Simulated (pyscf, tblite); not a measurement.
## Routes from Cl–GeH₂–GeH₃ (SMILES [Cl][GeH2][GeH3])

Candidate steps break at most two bonds and form at most two. Each was searched with GFN2-xTB (tblite) first. Optimised with ωB97X-D3(BJ)/def2-SVP in PySCF. Energies: ωB97M-D3(BJ)/def2-TZVP, kcal/mol, from the reactant's lowest minimum found, singlet surface; ΔG‡ with ideal gas, 1 atm, RRHO with modes under 100 cm⁻¹ raised to 100, one conformer, R ln 2 for chiral ones without a mode under 150 cm⁻¹.

```
products                             type   ΔE‡     ΔE  ΔG‡ 298 K  ΔG‡ 900 K  ν‡ (cm⁻¹)
------------------------  ---------------  ----  -----  ---------  ---------  ---------
Cl–GeH₃ + GeH₂ [singlet]  1,1-elimination  45.2  +44.3       44.5       46.2       238i
Cl–GeH=GeH₂ + H₂              elimination  66.5  +44.2       64.3       65.7       643i
```

Row 1: On the product side the descent ends in an adduct with a Cl–Ge contact, 12.8 kcal/mol under the separated species and 7.3 kcal/mol under the saddle at ωB97X-D3(BJ)/def2-TZVP. That level thus puts the saddle under the separated species, whereas ωB97M-D3(BJ) in the table puts it slightly above them: their order depends on the functional.

Candidates for which no direct saddle was found, with how the search ended (this doesn't prove that none exists):
- Cl–GeH₂–GeH: + H₂: search ended on a saddle between other species

Plain bond fissions and candidates not yet searched are not listed, and one of them may be faster. Each barrier is that of the saddle found; lower ones may exist. Elements up to Kr have no core potential and no relativistic terms here.
